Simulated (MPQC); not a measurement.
# [AlH3]− (SMILES [AlH3-]): levels of theory compared

Wanted: a comparison of 6 runs (UHF/STO-3G, UHF/3-21G, UHF/def2-SVP, UB3LYP/6-31G*, UPBE0/def2-SVP, UPBE0/6-311G**) of [AlH3]−. 

Program for the calculation: MPQC 2.3.1.

## (1) The structure to begin with

[AlH3]−: 4 atoms, total charge -1, spin state doublet. SMILES: `[AlH3-]`. Geometry: a GFN2-xTB relaxation, a rough one for these elements and not checked as a minimum.

Bond lengths: Al1–H2 1.684 Å, Al1–H3 1.685 Å, Al1–H4 1.685 Å. Angles: H2–Al1–H3 101.1°, H2–Al1–H4 101.1°, H3–Al1–H4 101.1°.

## (2) Energy and gradient at UHF/STO-3G (run 1)

File mol.in:

```
% emacs should use -*- KeyVal -*- mode
molecule<Molecule>: (
    symmetry = c1
    unit = angstrom
    { atoms geometry } = {
        Al [ -0.161060       0.455350      -0.307260 ]
        H  [ 0.471920       0.754070       1.224440 ]
        H  [ -1.350110      -0.683860       0.050500 ]
        H  [ 1.039250      -0.525560      -0.967690 ]
    }
)
basis<GaussianBasisSet>: (
    name = "STO-3G"
    molecule = $:molecule
    basisdir = "."
    puream = yes
)
mpqc: (
    checkpoint = no
    savestate = no
    restart = no
    do_energy = yes
    do_gradient = yes
    optimize = no
    mole<UHF>: (
        molecule = $:molecule
        basis = $:basis
        total_charge = -1
        multiplicity = 2
        memory = 1000000000
        print_evals = yes
        print_npa = yes
        maxiter = 120
        value_accuracy = 1e-08
        guess_wavefunction<UHF>: (
            molecule = $:molecule
            total_charge = -1
            multiplicity = 2
            memory = 1000000000
            value_accuracy = 1e-3
            basis<GaussianBasisSet>: (
                name = "MINI (Huzinaga)"
                molecule = $:molecule
            )
        )
    )
)
```

The basis set STO-3G is read from a file made from the Basis Set Exchange's data (not shown).

Run with:

```
$ mpqc mol.in > mol.out
```

What it wrote:

```text
MPQC: Massively Parallel Quantum Chemistry
[...]
      USCF::init: total charge = -1
[...]
      iter     1 energy = -242.1431244783 delta = 5.80215e-01
[...]
  <S^2>      = 0.750492
  total scf energy = -240.4507930466
[...]
Value of the MolecularEnergy: -240.4507930466
  Gradient of the MolecularEnergy:
      1   -0.0225812776
      2    0.0640943402
      3   -0.0430913271
      4    0.0177125496
      5    0.0007465575
      6    0.0416738365
      7   -0.0267850024
      8   -0.0343656861
      9    0.0131572875
     10    0.0316537304
     11   -0.0304752116
     12   -0.0117397968
[...]
      symmetry = c1
[...]
      nbasis = 12
[...]
    nalpha = 9
    nbeta = 8
[...]
```

Wall time 0.1 s (1 thread of Arm Neoverse V2, shared host).

## (3) Energy and forces at UHF/3-21G (run 2)

File input.in:

```
% AlH3
molecule<Molecule>: (
   symmetry = c1
   unit = angstrom
   { atoms geometry } = {
      Al [ -0.161060 0.455350 -0.307260 ]
      H  [ 0.471920 0.754070 1.224440 ]
      H  [ -1.350110 -0.683860 0.050500 ]
      H  [ 1.039250 -0.525560 -0.967690 ]
   }
)
basis<GaussianBasisSet>: (
   name = "3-21G"
   molecule = $:molecule
   basisdir = "."
   puream = yes
)
mpqc: (
   checkpoint = no
   savestate = no
   restart = no
   do_energy = yes
   do_gradient = yes
   optimize = no
   mole<UHF>: (
      molecule = $:molecule
      basis = $:basis
      total_charge = -1
      multiplicity = 2
      memory = 1000000000
      print_evals = yes
      print_npa = yes
      maxiter = 120
      value_accuracy = 1e-08
      guess_wavefunction<UHF>: (
         molecule = $:molecule
         total_charge = -1
         multiplicity = 2
         memory = 1000000000
         value_accuracy = 1e-3
         basis<GaussianBasisSet>: (
            name = "MINI (Huzinaga)"
            molecule = $:molecule
         )
      )
   )
)
```

The basis set 3-21G is read from a file made from the Basis Set Exchange's data (not shown).

Run with:

```
$ mpqc input.in > input.out
```

What it wrote:

```text
MPQC: Massively Parallel Quantum Chemistry
[...]
      USCF::init: total charge = -1
[...]
      iter     1 energy = -242.1431244783 delta = 5.80215e-01
[...]
  <S^2>      = 0.752641
  total scf energy = -242.2670372865
[...]
Value of the MolecularEnergy: -242.2670372865
  Gradient of the MolecularEnergy:
      1   -0.0081794771
      2    0.0233685102
      3   -0.0156156227
      4    0.0021482421
      5   -0.0089927320
      6    0.0036395382
      7    0.0045489432
      8   -0.0070952624
      9    0.0053318991
     10    0.0014822918
     11   -0.0072805157
     12    0.0066441854
[...]
      symmetry = c1
[...]
      nbasis = 19
[...]
    nalpha = 9
    nbeta = 8
[...]
```

Run time: 0.14 s. Hardware: 1 thread of Arm Neoverse V2, shared host.

Runs 3 to 4 aren't shown in full; the table further down has their settings and results.

## (4) Energy and forces at UPBE0/def2-SVP (run 5)

File job.in:

```
% AlH3
molecule<Molecule>: (
  symmetry = c1
  unit = angstrom
  { atoms geometry } = {
    Al [ -0.161060     0.455350    -0.307260 ]
    H  [ 0.471920     0.754070     1.224440 ]
    H  [ -1.350110    -0.683860     0.050500 ]
    H  [ 1.039250    -0.525560    -0.967690 ]
  }
)
basis<GaussianBasisSet>: (
  name = "def2-SVP"
  molecule = $:molecule
  basisdir = "."
  puream = yes
)
mpqc: (
  checkpoint = no
  savestate = no
  restart = no
  do_energy = yes
  do_gradient = yes
  optimize = no
  mole<UKS>: (
    molecule = $:molecule
    basis = $:basis
    total_charge = -1
    multiplicity = 2
    memory = 1000000000
    print_evals = yes
    print_npa = yes
    maxiter = 120
    value_accuracy = 1e-08
    functional<SumDenFunctional>: (
      a0 = 0.25
      coefs = [ 0.75 1 ]
      funcs: [ <PBEXFunctional>: () <PBECFunctional>: () ]
    )
    integrator<RadialAngularIntegrator>: ( grid = xfine )
    guess_wavefunction<UHF>: (
      molecule = $:molecule
      total_charge = -1
      multiplicity = 2
      memory = 1000000000
      value_accuracy = 1e-3
      basis<GaussianBasisSet>: (
        name = "STO-3G"
        molecule = $:molecule
      )
    )
  )
)
```

The basis set def2-SVP is read from a file made from the Basis Set Exchange's data (not shown).

Run with:

```
$ mpqc job.in > job.out
```

What it wrote:

```text
MPQC: Massively Parallel Quantum Chemistry
[...]
      USCF::init: total charge = -1
[...]
      iter     1 energy = -239.6677800051 delta = 6.19940e-01
[...]
  Integrated electron density error = -0.000804069926
  iter     1 energy = -243.6785723169 delta = 2.26702e-01
  Integrated electron density error = -0.000555863922
  iter     2 energy = -243.9731006157 delta = 5.90538e-02
[...]
  Integrated electron density error = 0.000000121696
  iter    21 energy = -243.9946016683 delta = 8.93972e-08
  Integrated electron density error = 0.000000121696
  iter    22 energy = -243.9946016683 delta = 3.72231e-08
  Integrated electron density error = 0.000000121697
  iter    23 energy = -243.9946016683 delta = 1.93057e-08
[...]
  <S^2>      = 0.751187
  total scf energy = -243.9946016683
[...]
  Integrated electron density error = 0.000000118695
  Total Gradient:
[...]
Value of the MolecularEnergy: -243.9946016683
  Gradient of the MolecularEnergy:
      1   -0.0079550918
      2    0.0227107775
      3   -0.0151866071
      4    0.0027486018
      5   -0.0073159507
      6    0.0053093197
      7    0.0022215388
      8   -0.0077305833
      9    0.0050988719
     10    0.0029849513
     11   -0.0076642436
     12    0.0047784155
[...]
        symmetry = c1
[...]
        nbasis = 33
[...]
      nalpha = 9
      nbeta = 8
[...]
```

Wall time 12 s (1 thread of Arm Neoverse V2, shared host).

## (5) Energy and gradient at UPBE0/6-311G(d,p) (run 6)

File run.in:

```
% emacs should use -*- KeyVal -*- mode
molecule<Molecule>: (
  symmetry = c1
  unit = angstrom
  { atoms geometry } = {
    Al [ -0.161060     0.455350    -0.307260 ]
    H  [ 0.471920     0.754070     1.224440 ]
    H  [ -1.350110    -0.683860     0.050500 ]
    H  [ 1.039250    -0.525560    -0.967690 ]
  }
)
basis<GaussianBasisSet>: (
  name = "6-311G**"
  molecule = $:molecule
  basisdir = "."
  puream = yes
)
mpqc: (
  checkpoint = no
  savestate = no
  restart = no
  do_energy = yes
  do_gradient = yes
  optimize = no
  mole<UKS>: (
    molecule = $:molecule
    basis = $:basis
    total_charge = -1
    multiplicity = 2
    memory = 1000000000
    print_evals = yes
    print_npa = yes
    maxiter = 120
    value_accuracy = 1e-08
    functional<SumDenFunctional>: (
      a0 = 0.25
      coefs = [ 0.75 1 ]
      funcs: [ <PBEXFunctional>: () <PBECFunctional>: () ]
    )
    integrator<RadialAngularIntegrator>: ( grid = xfine )
    guess_wavefunction<UHF>: (
      molecule = $:molecule
      total_charge = -1
      multiplicity = 2
      memory = 1000000000
      value_accuracy = 1e-3
      basis<GaussianBasisSet>: (
        name = "MINI (Huzinaga)"
        molecule = $:molecule
      )
    )
  )
)
```

The basis set 6-311G** is read from a file made from the Basis Set Exchange's data (not shown).

Run with:

```
$ mpqc -o run.out run.in
```

What it wrote:

```text
MPQC: Massively Parallel Quantum Chemistry
[...]
      USCF::init: total charge = -1
[...]
      iter     1 energy = -242.1431244783 delta = 5.80215e-01
[...]
  Integrated electron density error = -0.000464520528
  iter     1 energy = -243.8735104204 delta = 9.69194e-02
  Integrated electron density error = -0.000464806179
  iter     2 energy = -244.0780600214 delta = 1.38174e-02
[...]
  Integrated electron density error = -0.000000020208
  iter    21 energy = -244.0814631803 delta = 9.45920e-08
  Integrated electron density error = -0.000000020207
  iter    22 energy = -244.0814631803 delta = 4.41087e-08
  Integrated electron density error = -0.000000020207
  iter    23 energy = -244.0814631803 delta = 2.10747e-08
[...]
  <S^2>      = 0.751379
  total scf energy = -244.0814631803
[...]
  Integrated electron density error = -0.000000024049
  Total Gradient:
[...]
Value of the MolecularEnergy: -244.0814631803
  Gradient of the MolecularEnergy:
      1   -0.0083071343
      2    0.0237029041
      3   -0.0158577208
      4    0.0029198513
      5   -0.0075299882
      6    0.0056782364
      7    0.0021583129
      8   -0.0081299289
      9    0.0053155428
     10    0.0032289702
     11   -0.0080429870
     12    0.0048639416
[...]
        symmetry = c1
[...]
        nbasis = 44
[...]
      nalpha = 9
      nbeta = 8
[...]
```

Wall time 20 s (1 thread of Arm Neoverse V2, shared host); peak memory 0.13 GiB.

## (6) All runs side by side

```csv
run,level,starting guess,integration grid,energy (Eh),⟨S²⟩,largest force (eV/Å),wall time
1,UHF/STO-3G,MINI (Huzinaga),–,-240.450793,0.750,4.138,0.1 s
2,UHF/3-21G,MINI (Huzinaga),–,-242.267037,0.753,1.505,0.14 s
3,UHF/def2-SVP,STO-2G,–,-243.537017,0.752,1.804,0.46 s
4,UB3LYP/6-31G* (spherical functions),huckel STO-3G,xfine,-244.202737,0.751,1.476,7.5 s
5,UPBE0/def2-SVP,STO-3G,xfine,-243.994602,0.751,1.463,12 s
6,UPBE0/6-311G**,MINI (Huzinaga),xfine,-244.081463,0.751,1.527,20 s
```

## (7) Outcome

| quantity | value |
| --- | --- |
| run 6: total energy | -244.08146 Eh |
| run 6: ⟨S²⟩ | 0.751 |
| run 6: largest force on an atom | 1.527 eV/Å |

In words: Totals of different functionals can't be ranked against each other. In run 1 the basis is minimal, so dipoles, gaps and forces are rough. All runs together took 40 s, the longest 20 s.
